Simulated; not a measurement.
## Rock-salt TiC: LA phonon frequency at X by level of theory

No measured value is used here.

```csv
level (code),value (cm⁻¹),cell (Å³/atom)
LDA,377,9.67
PBE,354,10.17
PBEsol,?,9.89
r²SCAN,361,10.13
```

Question: What belongs in the gaps?

Answer: 
- PBEsol, value (cm⁻¹): 368

Each level is taken at its own relaxed cell. Cutoffs differ between the levels. The program's density-functional and Hartree–Fock values are scalar-relativistic unless marked +SOC, with PAW data made under PBE.
